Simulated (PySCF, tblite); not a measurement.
# C3H6O: changes of charge, part 2 of 2

tblite 0.8.0 and PySCF 2.14.0. Atoms count from 0. The steps go on from the part before.

### 11 Harmonic vibrations (C3H6O+ (doublet), C1C[O+]C1): PBE0-D3(BJ)/def2-SVP

Job settings and geometry (Å):

```
{"job": {"xc": "PBE0", "basis": "def2-SVP", "d3": "d3bj", "grid": 2, "kind": "hessian"}, "charge": 1, "multiplicity": 2}
C     -0.174014     0.589624    -0.564037
C      1.059132    -0.078253     0.016886
O      0.284052    -0.914520     0.857424
C     -0.919087    -0.347716     0.369084
H     -0.281295     1.662418    -0.345217
H     -0.343246     0.425898    -1.638611
H      1.708031    -0.720293    -0.622376
H      1.771323     0.500153     0.649325
H     -1.498465     0.054710     1.231705
H     -1.555962    -1.165048    -0.041117
```

The program printed:

```text
coarse grid: 8064 points
cycle   1  E = -192.3286841210  dE =  8.062e-01  |g| = 2.586e-01  |ddm| = 2.178e+00
cycle   2  E = -192.2988929468  dE =  2.979e-02  |g| = 4.148e-01  |ddm| = 5.054e-01
cycle   3  E = -192.3642584420  dE = -6.537e-02  |g| = 5.691e-02  |ddm| = 2.792e-01
cycle   4  E = -192.3655972536  dE = -1.339e-03  |g| = 4.597e-02  |ddm| = 7.997e-02
cycle   5  E = -192.3665404251  dE = -9.432e-04  |g| = 1.232e-02  |ddm| = 3.822e-02
cycle   6  E = -192.3666655510  dE = -1.251e-04  |g| = 4.010e-03  |ddm| = 2.030e-02
cycle   7  E = -192.3666773441  dE = -1.179e-05  |g| = 1.581e-03  |ddm| = 6.511e-03
cycle   8  E = -192.3666788898  dE = -1.546e-06  |g| = 2.521e-04  |ddm| = 2.138e-03
final grid: 77064 points
cycle   9  E = -192.4005919806  dE = -6.198e-06  |g| = 7.429e-03  |ddm| = 1.384e-02
cycle  10  E = -192.4005454936  dE =  4.649e-05  |g| = 1.327e-02  |ddm| = 1.325e-02
cycle  11  E = -192.4006148009  dE = -6.931e-05  |g| = 1.088e-03  |ddm| = 8.518e-03
cycle  12  E = -192.4006154105  dE = -6.096e-07  |g| = 1.764e-04  |ddm| = 1.022e-03
cycle  13  E = -192.4006154311  dE = -2.063e-08  |g| = 8.089e-05  |ddm| = 2.083e-04
cycle  14  E = -192.4006154365  dE = -5.414e-09  |g| = 1.437e-05  |ddm| = 1.444e-04
cycle  15  E = -192.4006154367  dE = -1.729e-10  |g| = 5.953e-06  |ddm| = 3.215e-05
cycle  16  E = -192.4006154367  dE = -1.864e-11  |g| = 1.137e-06  |ddm| = 6.088e-06
converged SCF energy = -192.4006154367

mode    cm-1
  1     168.8
  2     567.1
  3     706.4
  4     825.2
  5     857.0
  6     951.4
  7     986.1
  8     989.6
  9    1058.1
 10    1074.2
 11    1085.8
 12    1103.0
 13    1231.2
 14    1271.7
 15    1274.1
 16    1310.6
 17    1356.6
 18    1432.7
 19    2946.2
 20    2990.0
 21    2990.6
 22    3008.0
 23    3106.6
 24    3173.3
ZPE 218.105  H(298)-E 231.514  G(298)-E 149.520 kJ/mol  S 275.01 J/(mol K)
```

Wall time 2.5 min (1 thread of Arm Neoverse V1, shared host); peak memory 1.4 GiB.

Zero-point energy 218.10 kJ/mol (xTB gave 211.05).

### 12 Single point (C₃H₆O): wB97X-D3(BJ)/ma-def2-TZVP

Geometry: PBE0-D3(BJ)/def2-SVP, that of another charge or spin state.

The job, as its differences from that of step 11:

```diff
@@ -1,2 +1,2 @@
-{"job": {"xc": "PBE0", "basis": "def2-SVP", "d3": "d3bj", "grid": 2, "kind": "hessian"}, "charge": 1, "multiplicity": 2}
+{"job": {"kind": "sp", "xc": "wB97X", "basis": "ma-def2-TZVP", "d3": "d3bj", "grid": 2}, "charge": 0, "multiplicity": 1}
 C     -0.174014     0.589624    -0.564037
```

The program printed:

```text
coarse grid: 8064 points
cycle   1  E = -193.1849012211  dE =  7.059e-01  |g| = 6.307e-01  |ddm| = 2.121e+00
cycle   2  E = -193.1706850810  dE =  1.422e-02  |g| = 7.389e-01  |ddm| = 8.428e-01
cycle   3  E = -193.2606219952  dE = -8.994e-02  |g| = 3.534e-02  |ddm| = 4.315e-01
cycle   4  E = -193.2608801746  dE = -2.582e-04  |g| = 1.392e-02  |ddm| = 4.196e-02
cycle   5  E = -193.2609240218  dE = -4.385e-05  |g| = 4.316e-03  |ddm| = 1.663e-02
cycle   6  E = -193.2609286267  dE = -4.605e-06  |g| = 4.320e-04  |ddm| = 4.451e-03
final grid: 77064 points
cycle   7  E = -193.2540986911  dE = -3.832e-05  |g| = 5.162e-03  |ddm| = 3.436e-02
cycle   8  E = -193.2540979137  dE =  7.774e-07  |g| = 5.671e-03  |ddm| = 5.372e-03
cycle   9  E = -193.2541029892  dE = -5.075e-06  |g| = 3.019e-04  |ddm| = 2.854e-03
cycle  10  E = -193.2541030077  dE = -1.854e-08  |g| = 1.521e-04  |ddm| = 3.912e-04
cycle  11  E = -193.2541030132  dE = -5.442e-09  |g| = 2.156e-05  |ddm| = 1.242e-04
converged SCF energy = -193.2541030132
```

It took 5.4 s on 1 thread of Arm Neoverse V1, shared host; peak memory 0.59 GiB.

### 13 Single point (C₃H₆O+ (doublet), C1C[O+]C1): wB97X-D3(BJ)/ma-def2-TZVP

Geometry: PBE0-D3(BJ)/def2-SVP.

The job, as its differences from that of step 12:

```diff
@@ -1,2 +1,2 @@
-{"job": {"kind": "sp", "xc": "wB97X", "basis": "ma-def2-TZVP", "d3": "d3bj", "grid": 2}, "charge": 0, "multiplicity": 1}
+{"job": {"kind": "sp", "xc": "wB97X", "basis": "ma-def2-TZVP", "d3": "d3bj", "grid": 2}, "charge": 1, "multiplicity": 2}
 C     -0.174014     0.589624    -0.564037
```

The program printed:

```text
final grid: 77064 points
cycle   1  E = -192.8262414976  dE =  1.038e-02  |g| = 4.733e-01  |ddm| = 4.861e-01
cycle   2  E = -192.7835688185  dE =  4.267e-02  |g| = 5.843e-01  |ddm| = 4.628e-01
cycle   3  E = -192.9033044202  dE = -1.197e-01  |g| = 3.037e-02  |ddm| = 2.809e-01
cycle   4  E = -192.9039812568  dE = -6.768e-04  |g| = 1.730e-02  |ddm| = 3.158e-02
cycle   5  E = -192.9043016035  dE = -3.203e-04  |g| = 8.235e-03  |ddm| = 1.881e-02
cycle   6  E = -192.9044705415  dE = -1.689e-04  |g| = 2.109e-03  |ddm| = 2.071e-02
cycle   7  E = -192.9044864660  dE = -1.592e-05  |g| = 6.603e-04  |ddm| = 6.807e-03
cycle   8  E = -192.9044872113  dE = -7.453e-07  |g| = 2.747e-04  |ddm| = 1.403e-03
cycle   9  E = -192.9044872948  dE = -8.350e-08  |g| = 7.939e-05  |ddm| = 4.010e-04
cycle  10  E = -192.9044873059  dE = -1.109e-08  |g| = 1.920e-05  |ddm| = 1.951e-04
cycle  11  E = -192.9044873065  dE = -5.687e-10  |g| = 6.466e-06  |ddm| = 3.778e-05
converged SCF energy = -192.9044873065
```

It took 13 s on 1 thread of Arm Neoverse V1, shared host; peak memory 0.65 GiB.

### 14 Single point (C₃H₆O): wB97X-D3(BJ)/ma-def2-TZVP in acetonitrile

Geometry: PBE0-D3(BJ)/def2-SVP.

Job settings and geometry (Å):

```
{"job": {"kind": "sp", "xc": "wB97X", "basis": "ma-def2-TZVP", "d3": "d3bj", "grid": 2, "solvent": "acetonitrile"}, "charge": 0, "multiplicity": 1}
C     -0.168211     0.566527    -0.537500
C      1.076275    -0.109086     0.051200
O      0.286976    -0.941086     0.895875
C     -0.925559    -0.379589     0.402383
H     -0.274125     1.637222    -0.316117
H     -0.334675     0.403542    -1.610951
H      1.685214    -0.692992    -0.662625
H      1.753250     0.549631     0.624630
H     -1.517219     0.107746     1.198305
H     -1.565953    -1.132261    -0.092311
```

The program printed:

```text
final grid: 77064 points
cycle   1  E = -193.2651676281  dE = -6.759e-04  |g| = 2.030e-02  |ddm| = 1.686e-01
cycle   2  E = -193.2652139513  dE = -4.632e-05  |g| = 2.145e-02  |ddm| = 4.659e-02
cycle   3  E = -193.2652886062  dE = -7.465e-05  |g| = 2.416e-03  |ddm| = 1.315e-02
cycle   4  E = -193.2652933631  dE = -4.757e-06  |g| = 8.946e-04  |ddm| = 1.261e-02
cycle   5  E = -193.2652937047  dE = -3.416e-07  |g| = 2.612e-04  |ddm| = 2.022e-03
cycle   6  E = -193.2652937355  dE = -3.081e-08  |g| = 4.596e-05  |ddm| = 4.515e-04
cycle   7  E = -193.2652937376  dE = -2.112e-09  |g| = 7.417e-06  |ddm| = 2.576e-04
converged SCF energy = -193.2652937376
```

Wall time 5.8 s (1 thread of Arm Neoverse V1, shared host); peak memory 0.65 GiB.

### 15 Single point (C₃H₆O+ (doublet), C1C[O+]C1): wB97X-D3(BJ)/ma-def2-TZVP in acetonitrile

Geometry: PBE0-D3(BJ)/def2-SVP.

Job settings and geometry (Å):

```
{"job": {"kind": "sp", "xc": "wB97X", "basis": "ma-def2-TZVP", "d3": "d3bj", "grid": 2, "solvent": "acetonitrile"}, "charge": 1, "multiplicity": 2}
C     -0.174014     0.589624    -0.564037
C      1.059132    -0.078253     0.016886
O      0.284052    -0.914520     0.857424
C     -0.919087    -0.347716     0.369084
H     -0.281295     1.662418    -0.345217
H     -0.343246     0.425898    -1.638611
H      1.708031    -0.720293    -0.622376
H      1.771323     0.500153     0.649325
H     -1.498465     0.054710     1.231705
H     -1.555962    -1.165048    -0.041117
```

The program printed:

```text
final grid: 77064 points
cycle   1  E = -193.0031508050  dE = -3.173e-04  |g| = 8.183e-03  |ddm| = 9.687e-02
cycle   2  E = -193.0031732789  dE = -2.247e-05  |g| = 6.938e-03  |ddm| = 2.567e-02
cycle   3  E = -193.0031911310  dE = -1.785e-05  |g| = 1.642e-03  |ddm| = 4.885e-03
cycle   4  E = -193.0031927670  dE = -1.636e-06  |g| = 5.883e-04  |ddm| = 3.853e-03
cycle   5  E = -193.0031932085  dE = -4.415e-07  |g| = 2.320e-04  |ddm| = 1.789e-03
cycle   6  E = -193.0031933153  dE = -1.068e-07  |g| = 1.031e-04  |ddm| = 3.998e-04
cycle   7  E = -193.0031933500  dE = -3.472e-08  |g| = 2.559e-05  |ddm| = 3.029e-04
cycle   8  E = -193.0031933526  dE = -2.609e-09  |g| = 6.153e-06  |ddm| = 1.001e-04
converged SCF energy = -193.0031933526
```

It took 10 s on 1 thread of Arm Neoverse V1, shared host; peak memory 0.65 GiB.

### 16 Changes of charge: wB97X-D3(BJ)/ma-def2-TZVP

This step combines the energies above: geometries from PBE0-D3(BJ)/def2-SVP, zero-point and thermal terms from PBE0-D3(BJ)/def2-SVP.

Job settings and geometry (Å):

```
{"job": {"kind": "rx", "dirs": [1], "geom": {"xc": "PBE0", "basis": "def2-SVP", "d3": "d3bj", "grid": 1}, "hess": 1, "level": {"xc": "wB97X", "basis": "ma-def2-TZVP", "d3": "d3bj", "solvents": ["acetonitrile"]}}, "charge": 0, "multiplicity": 1}
C     -0.168211     0.566527    -0.537500
C      1.076275    -0.109086     0.051200
O      0.286976    -0.941086     0.895875
C     -0.925559    -0.379589     0.402383
H     -0.274125     1.637222    -0.316117
H     -0.334675     0.403542    -1.610951
H      1.685214    -0.692992    -0.662625
H      1.753250     0.549631     0.624630
H     -1.517219     0.107746     1.198305
H     -1.565953    -1.132261    -0.092311
```

Output (the driver's rows laid out field by field):

```text
ionisation and electron attachment, wB97X-D3(BJ)/ma-def2-TZVP // PBE0-D3(BJ)/def2-SVP

row 1
  change                  oxidation
  charge                  1
  multiplicity            2
  vertical_ev             9.7608
  vertical_s2             0.755
  formula                 C3H6O
  smiles                  C1C[O+]C1
  kept                    yes
  pieces                  1
  point_group             C2v
  adiabatic_electronic_ev 9.6693
  adiabatic_ev            9.5497
  free_energy_ev          9.5375
  s2                      0.755
  bonds_moved             0 3 1.534 1.518; 0 1 1.534 1.518; 1 7 1.105 1.114; 3 8 1.105 1.114
  spin_on                 2 O 0.713
  charge_moved            2 O 0.44; 6 H 0.114; 9 H 0.114; 7 H 0.114
  vertical_back_ev        9.5135
  relaxation_parent_ev    0.1558
  relaxation_ion_ev       0.0915
  reorganisation_ev       0.2473
  solution                solvent acetonitrile, absolute_potential_v 7.0002, solvation_parent_kj -14.35, solvation_ion_kj -259.15
```

Wall time 5.1 min (1 thread of Arm Neoverse V1, shared host); peak memory 0.65 GiB.

Energy taken up on oxidation, or given off on reduction (eV; adiabatic with zero-point energy):

```csv
change,product,vertical,adiabatic,free energy,reorganisation,⟨S²⟩
oxidation (multiplicity 2),C1C[O+]C1,9.76,9.55,9.54,0.25,0.76
```

On oxidation to multiplicity 2 charge changes most on O2 (+0.44 e), H6 (+0.11 e), H9 (+0.11 e); the spin sits on O2 (0.71); the bond C0–C3 goes from 1.534 to 1.518 Å; the absolute potential is 7.00 V in acetonitrile.

### 17 Outcome

The summary covers parts 1 to 2.

| quantity | value |
| --- | --- |
| strongest single infrared mode (GFN2-xTB) | 2948 cm⁻¹, 80 km/mol |
| zero-point energy (GFN2-xTB) | 53.3 kcal/mol |
| point group | C2v |
| rotational constants (main isotopes) | 12.23, 11.90, 6.82 GHz |
| ionisation energy (wB97X-D3(BJ)/ma-def2-TZVP) | vertical 9.76 eV, adiabatic 9.55 eV |

In words: No mode is imaginary among the 24: a minimum at this level. Unscaled tight-binding wavenumbers are off by several per cent, some by more. Its intensities can rank the bands wrongly. Over 9 steps the energy fell by 0.019 eV; of the close pairs, C0–H5 changed most, 1.086 to 1.098 Å (PBE0/def2-SVP). At wB97X-D3(BJ)/ma-def2-TZVP, relaxation with the zero-point term after oxidation moves the energy taken up from 9.76 eV (vertical) to 9.55 eV (adiabatic, with zero-point energy).
